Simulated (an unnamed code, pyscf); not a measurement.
`[CH2]=[CH][Cl]` -> `[CH2]=[CH][Cl]`, a concerted two-bond exchange on the singlet surface: C–Cl, C–H broken, C–H, C–Cl formed. Single points on ωB97X-D3(BJ)/def2-SVP structures (PySCF, gas phase). Wave-function energies: unnamed code, frozen core, RHF or UHF references. In kJ/mol, from the reactant's lowest minimum found.

Cost: rough CPU time of the saddle's run relative to CCSD(T)/cc-pV(D+d)Z, from one job on a shared machine, with the HF step and its search for lower states.

```csv
level,barrier,reaction energy,cost
PBE/def2-TZVP,411.70,0.00,–
ωB97M-D3(BJ)/def2-TZVP,430.37,0.00,–
CCSD(T)/cc-pV(D+d)Z,466.58,0.00,1
CCSDT(Q)/cc-pV(D+d)Z,464.79,0.00,94
CCSD(T)/cc-pV(T+d)Z,443.82,0.00,7
CCSD(T)/cc-pV(Q+d)Z,432.95,0.00,–
```

In cc-pV(D+d)Z, going from CCSD(T) to CCSDT(Q) shifts the barrier by -1.79 and the reaction energy by 0.00 kJ/mol. With HF in the quadruple-zeta basis and the correlation energy extrapolated as X⁻³ from X = 3, 4, CCSD(T) gives 427.77 and 0.00; adding the double-zeta shift gives ΔE‡ = 425.97 and ΔE = 0.00 kJ/mol, without core correlation, relativity or geometry relaxation at these levels. The same reactants have a lower exit, to H₃C–C:–Cl [singlet] (barrier +288.91 kJ/mol at ωB97M-D3(BJ), against +430.37 kJ/mol here). One saddle was located; it need not be the lowest between these sides.
